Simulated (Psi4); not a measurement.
# C3H6O2 (methyl acetate): TPSSh/6-31G(d) (spherical functions)

What is the vertical singlet–triplet gap of C3H6O2 (methyl acetate) at TPSSh/6-31G* (spherical functions)? 

The results are computed with Psi4 1.11.

1 further run of the same task is left out (set aside as unsound or not needed).

### 1 Starting point

The species is C3H6O2 (11 atoms), meant as a singlet with charge 0. SMILES: `COC(C)=O`. The coordinates come from a PBE0-D4/def2-TZVP relaxation. This is one conformer, not always the lowest.

Bond lengths: C1–O2 1.423 Å, O2–C3 1.341 Å, C3–C4 1.498 Å, C3–O5 1.201 Å, C1–H6 1.091 Å, C1–H7 1.091 Å, C1–H8 1.088 Å, C4–H9 1.092 Å, C4–H10 1.087 Å, C4–H11 1.092 Å. Some angles: C1–O2–C3 115.2°, O2–C3–C4 111.1°, O2–C3–O5 123.3°, C4–C3–O5 125.6°, O2–C1–H6 110.7°, O2–C1–H7 110.7°, O2–C1–H8 105.9°, C3–C4–H9 109.9°, C3–C4–H10 109.5°, C3–C4–H11 109.9°.

### 2 Energy and gradient at TPSSh/6-31G(d) (spherical functions)

The input, input.json:

```json
{
 "schema_name": "qcschema_input",
 "schema_version": 1,
 "molecule": {
  "schema_name": "qcschema_molecule",
  "schema_version": 2,
  "symbols": ["C", "O", "C", "C", "O", "H", "H", "H", "H", "H", "H"],
  "geometry": [-2.72233946, 1.88349003, 1.0542782, -1.21830643, -0.31312762, 0.66839613, 0.99286211, 0.08465973, -0.50493482, 2.42792012, -2.33437868, -0.81655066, 1.68658057, 2.13255593, -1.1950628, -1.71719413, 3.25826578, 2.21589285, -3.19930633, 2.76391343, -0.74776463, -4.42328194, 1.23966034, 2.01218038, 2.79112549, -3.17719653, 1.0308456, 4.20199501, -1.96077983, -1.78163379, 1.30353308, -3.684588, -1.89709606],
  "molecular_charge": 0,
  "molecular_multiplicity": 1,
  "fix_symmetry": "c1"
 },
 "driver": "gradient",
 "model": {
  "method": "tpssh",
  "basis": "6-31G*"
 },
 "keywords": {
  "puream": true,
  "e_convergence": 1e-09,
  "d_convergence": 1e-08,
  "scf_type": "pk",
  "dft_radial_points": 99,
  "dft_spherical_points": 590
 }
}
```

The run is started by

```console
psi4 --qcschema input.json -n 1 --memory 1600MB
```

stdout:

```text
[...]
  Running in c1 symmetry.
[...]
  Nuclear repulsion =  182.525135051953697
[...]
  Multiplicity = 1
[...]
  Nalpha       = 20
  Nbeta        = 20
[...]
    Number of basis functions: 82
[...]
   @RKS iter   1:  -268.10756967376523   -3.05115e-01   9.66055e-03 ADIIS/DIIS
[...]
   @RKS iter  12:  -268.39251593775799   -1.76215e-12   2.82409e-09 DIIS
[...]
    Orbital Energies [Eh]
    ---------------------
    Doubly Occupied:
       1A    -19.107517     2A    -19.050507     3A    -10.238362
       4A    -10.168879     5A    -10.123840     6A     -1.078236
       7A     -0.987168     8A     -0.747471     9A     -0.681243
      10A     -0.545054    11A     -0.475139    12A     -0.466775
      13A     -0.449820    14A     -0.413611    15A     -0.396918
      16A     -0.382481    17A     -0.348893    18A     -0.332232
      19A     -0.279535    20A     -0.245651
[...]
  @RKS Final Energy:  -268.39251593775799
   => Energetics <=
    Nuclear Repulsion Energy =            182.5251350519536970
    One-Electron Energy =                -726.6233369585868331
    Two-Electron Energy =                 308.0586962041375045
    DFT Exchange-Correlation Energy =     -32.3530102352624098
    Empirical Dispersion Energy =           0.0000000000000000
    VV10 Nonlocal Energy =                  0.0000000000000000
    Total Energy =                       -268.3925159377579917
[...]
 Multipole Moments:
 ------------------------------------------------------------------------------------
     Multipole            Electronic (a.u.)      Nuclear  (a.u.)        Total (a.u.)
 ------------------------------------------------------------------------------------
 L = 1.  Multiply by 2.5417464519 to convert [e a0] to [Debye]
 Dipole X            :          0.7061185           -1.1131248           -0.4070063
 Dipole Y            :          1.2190673           -1.7012792           -0.4822119
 Dipole Z            :         -0.5606450            0.8462131            0.2855681
 Magnitude           :                                                    0.6926266
[...]
  -Total Gradient:
     Atom            X                  Y                   Z
    ------   -----------------  -----------------  -----------------
       1        0.004320012405    -0.007139109358    -0.000922776095
       2        0.008055268423     0.011141556731    -0.005902595878
       3       -0.000743291839     0.012555243831    -0.001709925624
       4       -0.001761252464     0.005441356173    -0.000019464314
       5       -0.008128501856    -0.024567456496     0.008180207628
       6       -0.001094087537    -0.001128600645    -0.001070175857
       7        0.000309558965    -0.000651498777     0.001728044590
       8        0.001174521137     0.001086598688    -0.000777512863
       9       -0.000891074813     0.001471282145    -0.001814514160
      10       -0.001919579120    -0.000203325988     0.001010261641
      11        0.000685106507     0.001985806994     0.001296343700
[...]
```

Run time: 64 s. Hardware: 1 thread of Intel Xeon Platinum 8488C (Sapphire Rapids), shared host; peak memory 1.1 GiB.

### 3 The triplet: the energy at UTPSSh/6-31G(d) (spherical functions)

The input, calc.in:

```
memory 1600 mb

molecule geom {
  0 3
  C     -1.440600     0.996700     0.557900
  O     -0.644700    -0.165700     0.353700
  C      0.525400     0.044800    -0.267200
  C      1.284800    -1.235300    -0.432100
  O      0.892500     1.128500    -0.632400
  H     -0.908700     1.724200     1.172600
  H     -1.693000     1.462600    -0.395700
  H     -2.340700     0.656000     1.064800
  H      1.477000    -1.681300     0.545500
  H      2.223600    -1.037600    -0.942800
  H      0.689800    -1.949800    -1.003900
  symmetry c1
}

set {
  reference            uks
  puream               true
  e_convergence        1e-09
  d_convergence        1e-08
  scf_type             pk
  dft_radial_points    99
  dft_spherical_points 590
  maxiter              100
}

e_tot, wfn = energy("tpssh/6-31G*", return_wfn=True)
oeprop(wfn, "QUADRUPOLE", "MULLIKEN_CHARGES", "WIBERG_LOWDIN_INDICES", title="TPSSH")
print_variables()
```

The run is started by

```console
psi4 -i calc.in -o calc.out -n 1
```

calc.out, cut to the lines that bear on the results:

```text
[...]
  Running in c1 symmetry.
[...]
  Nuclear repulsion =  182.525134968846999
[...]
  Multiplicity = 3
[...]
  Nalpha       = 21
  Nbeta        = 19
[...]
    Number of basis functions: 82
[...]
   @UKS iter   1:  -267.82692056186886   -2.44654e-02   9.78272e-03 ADIIS/DIIS
[...]
   @UKS iter  18:  -268.19516867967900   -1.88720e-11   6.83111e-09 DIIS
[...]
   @S^2 Observed:                2.005220163E+00
[...]
  @UKS Final Energy:  -268.19516867967900
   => Energetics <=
    Nuclear Repulsion Energy =            182.5251349688469986
    One-Electron Energy =                -726.2302228958197929
    Two-Electron Energy =                 307.8906698766099908
    DFT Exchange-Correlation Energy =     -32.3807506293162248
    Empirical Dispersion Energy =           0.0000000000000000
    VV10 Nonlocal Energy =                  0.0000000000000000
    Total Energy =                       -268.1951686796790000
[...]
 Multipole Moments:
 ------------------------------------------------------------------------------------
     Multipole            Electronic (a.u.)      Nuclear  (a.u.)        Total (a.u.)
 ------------------------------------------------------------------------------------
 L = 1.  Multiply by 2.5417464519 to convert [e a0] to [Debye]
 Dipole X            :          0.8581586           -1.1131248           -0.2549662
 Dipole Y            :          1.7296324           -1.7012792            0.0283532
 Dipole Z            :         -0.7232432            0.8462131            0.1229699
 Magnitude           :                                                    0.2844877
 L = 2.  Multiply by 1.3450342976 to convert [e a0^2] to [Debye ang]
 Quadrupole XX       :       -199.2720148          179.1197904          -20.1522244
 Quadrupole XY       :         73.6099809          -76.0857425           -2.4757616
[...]
  Mulliken Charges: (a.u.)
   Center  Symbol    Alpha    Beta     Spin     Total
[...]
```

Wall time 1.9 min (1 thread of Intel Xeon Platinum 8488C (Sapphire Rapids), shared host); peak memory 1.1 GiB.

### 4 Summary of results

Level: TPSSh/6-31G* (spherical functions).

```
                                        quantity          value
                           singlet: total energy  -268.39252 Eh
                          singlet: dipole moment         1.76 D
                            singlet: HOMO energy       -6.68 eV
                            singlet: LUMO energy        0.21 eV
                          singlet: HOMO–LUMO gap        6.90 eV
               singlet: largest force on an atom     1.396 eV/Å
                           triplet: total energy  -268.19517 Eh
                          triplet: dipole moment         0.72 D
     triplet: HOMO energy (highest over α and β)       -1.49 eV
                                   triplet: ⟨S²⟩          2.005
vertical energy of the triplet above the singlet       5.370 eV
```

**Reading.** At this shape the triplet lies 5.37 eV (124 kcal/mol) above the singlet. The largest force (singlet) is 1.40 eV/Å: the shape isn't a stationary point for this species at this level.
